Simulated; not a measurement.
Job for the program: R-PBE/def2-TZVPPD on CH4O (SMILES CO). Files ending in .json are basis or fitting sets from the Basis Set Exchange.

Input:
```yaml
crystal:
  periodic: [false, false, false]
  atoms:
    - {symbol: C, position_ang: [-0.09153591, 0.14581880, 4.04513600]}
    - {symbol: O, position_ang: [0.12911533, -0.77205980, 2.98052118]}
    - {symbol: H, position_ang: [-1.03466441, -0.05043626, 4.56530851]}
    - {symbol: H, position_ang: [-0.14253080, 1.13539493, 3.59503616]}
    - {symbol: H, position_ang: [0.72749095, 0.13267799, 4.77146490]}
    - {symbol: H, position_ang: [0.16844426, -1.66660933, 3.33187375]}
basis:
  gaussian:
    orbitals: def2-TZVPPD.json
hamiltonian:
  xc: {name: PBE}
scf: {lower_state_search: off}
```

The log:

```
WARN dft: RAYON_NUM_THREADS=1 ignored (pool sized by the plan → 1); use --threads N
Functional definition: PBE
these checks for a lower state are left out or cut short: stability, starts, cluster_reference, orbital_swaps, neighbouring_geometries, increment
integrals: 0.03 GiB planned
594 factors; their error is unknown
mean field: 0.38 GiB planned
mean field evaluation 1: about -3139.4649 eV, gradient 6.0e1 eV
mean field evaluation 2: about -3118.4474 eV, gradient 1.2e2 eV
mean field evaluation 4: about -3146.4554 eV, gradient 8.3e0 eV
mean field evaluation 8: about -3146.5886 eV, gradient 2.2e-2 eV
mean field evaluation 16: about -3146.5684 eV, gradient 1.0e-5 eV
mean field -3146.56840224 eV, -115.6342559616 hartree, gradient 1.7e-6 eV, S^2 0.000000; 0 other end points of the search recorded, 0 dependent functions left out
reference -3146.56844333 eV, -115.6342574718 hartree; 9, 9 occupied and 136, 136 virtual orbitals, 594 factors
Total energy: -3146.56844333 eV, -115.6342574718 hartree
Checks for a lower state left out: stability, starts, cluster_reference, orbital_swaps, neighbouring_geometries, increment
```

Self-consistency was reached.

Cost: about 1.6 core-seconds (a rough figure).
